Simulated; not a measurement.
Input file for the program: R-B2PLYP/def2-TZVPPD on CH4 (SMILES C) with ghost functions. Files ending in .json are basis or fitting sets from the Basis Set Exchange.

Input:
```yaml
crystal:
  periodic: [false, false, false]
  atoms:
    - {symbol: C, position_ang: [0.09232633, -0.02975535, 4.28168873]}
    - {symbol: H, position_ang: [0.47234201, -0.61881575, 3.44840563]}
    - {symbol: H, position_ang: [0.47132868, -0.43786234, 5.21756055]}
    - {symbol: H, position_ang: [0.42161516, 1.00351590, 4.17883260]}
    - {symbol: H, position_ang: [-0.99641112, -0.06640475, 4.28581169]}
basis:
  gaussian:
    orbitals: def2-TZVPPD.json
    ghost_atoms:
      - {symbol: Ge, position_ang: [-0.96600186, 1.13646228, 0.75836400]}
      - {symbol: I, position_ang: [0.21707571, -0.99698389, 0.05100314]}
      - {symbol: H, position_ang: [0.06753316, 2.02844844, 1.45395229]}
      - {symbol: H, position_ang: [-1.50920238, 1.79794611, -0.51394375]}
      - {symbol: H, position_ang: [-2.09978816, 0.74160661, 1.71023897]}
hamiltonian:
  xc: {name: B2PLYP}
magnetization: {spin_polarized: false}
correlation: {electrons: outside_noble_gas}
scf: {lower_state_search: off}
```

The log:

```
WARN dft: RAYON_NUM_THREADS=1 ignored (pool sized by the plan → 1); use --threads N
Functional definition: B2PLYP
these checks for a lower state are left out or cut short: stability, starts, cluster_reference, orbital_swaps, neighbouring_geometries, increment
integrals: 0.65 GiB planned
1508 factors; integrals over basis functions are off by at most 1.1e-3 eV
mean field: 1.15 GiB planned
mean field evaluation 1: about -1097.1503 eV, gradient 3.6e1 eV
mean field evaluation 2: about -1097.1490 eV, gradient 3.6e1 eV
mean field evaluation 4: about -1099.9726 eV, gradient 6.7e-1 eV
mean field evaluation 8: about -1099.9743 eV, gradient 6.2e-3 eV
mean field -1099.97428096 eV, -40.4233092358 hartree, gradient 5.9e-7 eV, S^2 0.000000; 0 other end points of the search recorded, 0 dependent functions left out
1 core orbitals not correlated
reference -1099.97439913 eV, -40.4233135787 hartree; 4, 4 occupied and 264, 264 virtual orbitals, 1508 factors
second order -6.46812842 eV of doubles, -0.00000000 eV of singles
Total energy: -1101.72079380 eV, -40.4874923991 hartree
Checks for a lower state left out: stability, starts, cluster_reference, orbital_swaps, neighbouring_geometries, increment
```

The run converged.

Cost: around 6 core-seconds (rough).
